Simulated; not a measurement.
**Worked example: the enthalpy of C3H5Cl → C3H4 + HCl**

Species: C3H5Cl (2-chloropropene) `C=C(C)Cl`, singlet; C3H4 (propyne) `C#CC`, singlet; HCl (hydrogen chloride), singlet. 

Shapes, held fixed at every level: PBE0-D4/def2-TZVP. Programs: an electronic-structure code. The zero-point and thermal terms to 298 K, harmonic and unscaled (PBE0-D4/def2-TZVP), stand in the table.

At HF/def2-TZVPP; 1 Eh = 2625.50 kJ/mol:

```
species  energy (Eh)  H(298 K) − E (kJ/mol)  tabulated ΔfH (kJ/mol)
 C3H5Cl  -576.051375                  201.4                   -21.0
   C3H4  -115.911998                  159.2                  +185.8
    HCl  -460.099080                   26.6                   -92.2
```

Task: Work out the reaction enthalpy at 298 K from the calculation and from the table of heats.

Result: 
1. Electronic: (-115.911998) + (-460.099080) − [(-576.051375)] = 0.040297 Eh = +105.8 kJ/mol.
2. Zero-point and thermal: (159.2) + (26.6) − [(201.4)] = -15.6 kJ/mol.
3. Computed ΔH = +90.2 kJ/mol.
4. From the heats of formation (Active Thermochemical Tables, CRC Handbook of Chemistry and Physics): (185.8) + (-92.2) − [(-21.0)] = +114.6 kJ/mol.
5. Computed less tabulated: -24.4 kJ/mol. Tabulated heats carry uncertainties of their own.

Time and hardware: 6 timed runs behind this (inputs of 2 to 9 atoms) took 0.25 to 53 s of wall time each (median 14 s), on 2 to 4 threads of Arm Neoverse V1 or Arm Neoverse V2 (where recorded). Launch command of the longest: `dft run in.yaml --threads 4 --pin off --events-out ev --progress --plain --max-ram 10444MiB`. Some hosts were shared with other jobs. The program was a development build.
